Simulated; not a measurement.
C$_{3}$H$_{6}$FNO, SMILES `NC(C=O)CF`, relaxed with RKS PBE-D4/def2-SVP from a rough embedded geometry. The force threshold is 0.03 eV/Å; the program also tests the step.

The species carries charge 0 and has multiplicity 1.

Start:

```xyz
12

N     0.404   -1.209   -0.820
C     0.250    0.137   -0.409
C     1.001    0.349    0.891
O     1.799   -0.320    1.347
C    -1.217    0.537   -0.247
F    -1.788   -0.227    0.764
H     1.357   -1.518   -0.654
H    -0.160   -1.831   -0.148
H     0.702    0.781   -1.120
H     0.761    1.336    1.437
H    -1.781    0.367   -1.124
H    -1.328    1.600    0.082
```

```csv
step,energy (eV),largest force (eV/Å),largest move (Å)
1,-9443.9430,8.015,0.000
2,-9444.4778,1.102,0.072
3,-9444.4869,1.092,0.122
4 (rejected),-9444.4596,1.008,0.110
5,-9444.5177,0.189,0.044
6,-9444.5183,0.118,0.031
7,-9444.5195,0.034,0.015
8,-9444.5197,0.023,0.007
```

End:

```xyz
12

N     0.380   -1.236   -0.843
C     0.245    0.124   -0.363
C     1.023    0.420    0.926
O     1.806   -0.362    1.422
C    -1.220    0.510   -0.211
F    -1.804   -0.295    0.763
H     1.339   -1.552   -0.637
H    -0.213   -1.829   -0.245
H     0.672    0.846   -1.109
H     0.850    1.450    1.371
H    -1.755    0.350   -1.171
H    -1.323    1.575    0.096
```

Run time 13 s (4 threads of a server CPU on a shared host); peak host memory 0.16 GiB.
